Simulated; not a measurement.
The input, for the program:

```yaml
crystal:
  periodic: [false, false, false]
  atoms:
    - {symbol: Ge, position_ang: [-0.060841, -0.000045, 1.221717]}
    - {symbol: As, position_ang: [0.066843, 0.000240, -1.195312]}
    - {symbol: H, position_ang: [0.677902, 1.250767, 1.760825]}
    - {symbol: H, position_ang: [0.674814, -1.253239, 1.759897]}
    - {symbol: H, position_ang: [-0.961710, -1.108698, -1.358010]}
    - {symbol: H, position_ang: [-0.974884, 1.096560, -1.359962]}
basis:
  gaussian: {orbitals: cc-pVDZ}
total_charge: 1
correlation: {method: sc_nevpt2, electrons: outside_noble_gas, active_space: {window: {electrons: 2, orbitals: 2}, states: [{multiplicity: 1, weights: []}]}}
```

```sh
$ dft run in.yaml --threads 1 --pin off --events-out ev --progress --plain --max-ram 2393MiB
```

**Question.** One thing in this input was set wrong on purpose, beside settings that are merely unusual. What is the gravest fault, and what does the program do?

**Answer.** Impossible set of states or weights. How the run ends: refused.
```
Error: set 0 has no weights, but each of its states needs one positive weight
```

Cost: the run behind this (6 atoms in its input) lasted 0.04 s of wall time on one thread of Intel Xeon at 2.5 GHz. The host was shared with other jobs. The program was a development build.
